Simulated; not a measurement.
Worked example: the barrier

An elementary step of C2H4F2, closed shell (CF₂ + CH₄ → C₂H₄F₂ (CC(F)F); bonds formed: C1–H4, C1–C5; bonds broken: H4–C5). “Start” is the structure reached by relaxing down from the saddle towards the reactants; PBE0-D4/def2-TZVP structures. The saddle:

```
8
angstrom
C -0.2902 -1.1862 0.1250
F -1.5059 -0.9301 0.5789
F -0.3614 -1.3951 -1.1792
H 0.5872 -0.5599 0.5302
C 0.3778 0.8088 0.0320
H 1.3234 0.9132 -0.4967
H 0.3510 1.3093 0.9982
H -0.4819 1.0401 -0.5884
```

Computed with an electronic-structure code (basis: def2-TZVPP and def2-QZVPP); correlated methods freeze the cores.

Energies in eV:

| quantity | saddle | start |
| --- | --- | --- |
| Hartree–Fock, triple zeta (X = 3) | -7534.49847 | -7537.07214 |
| Hartree–Fock, quadruple zeta (X = 4) | -7534.84451 | -7537.41690 |
| MP2 correlation, X = 3 | -23.53342 | -22.53499 |
| MP2 correlation, X = 4 | -25.45754 | -24.42488 |
| CCSD(T) correlation, X = 3 | -25.05268 | -24.10711 |

Q: Work out the barrier at the basis limit: extrapolate Hartree–Fock as E(X) = E∞ + A exp(−7.88 √X) and the MP2 correlation as E(X) = E∞ + B X^−2.97 (the exponents that Neese and Valeev fitted for def2-TZVPP and QZVPP), then add CCSD(T) − MP2 in triple zeta.

A: Each step is linear, so take the differences first (saddle − start): Hartree–Fock 2.57367 (X = 3) and 2.57239 (X = 4); MP2 correlation -0.99843 and -1.03266; CCSD(T) correlation -0.94557.
Two points give E∞ = E(4) + w [E(4) − E(3)], with w = 1/(exp(7.88 (2 − √3)) − 1) = 0.1377 for Hartree–Fock and w = 1/((4/3)^2.97 − 1) = 0.7407 for the correlation.
Hartree–Fock: 2.57239 + 0.1377 × (-0.00128) = 2.5722 eV.
MP2 correlation: -1.03266 + 0.7407 × (-0.03423) = -1.0580 eV.
CCSD(T) − MP2: -0.94557 − (-0.99843) = 0.0529 eV.
Sum: 2.5722 + (-1.0580) + 0.0529 = 1.5671 eV, or 36.14 kcal/mol. Plain CCSD(T) in triple zeta gives 1.6281 eV, so the larger basis shifts the result by -0.0610 eV.

The T1 diagnostic stays at or below 0.016. The restricted Hartree–Fock reference is unstable towards an unrestricted one at one or more of these structures.

For scale, one of the runs: CCSD(T)/def2-TZVPP, 180 basis functions, launched by `dft run in.yaml --threads 2 --pin off --events-out ev --progress --plain --max-ram 4352MiB`. Time: 71 s of wall clock on 2 CPU threads; the host was shared. Peak host memory: 1.9 GiB.
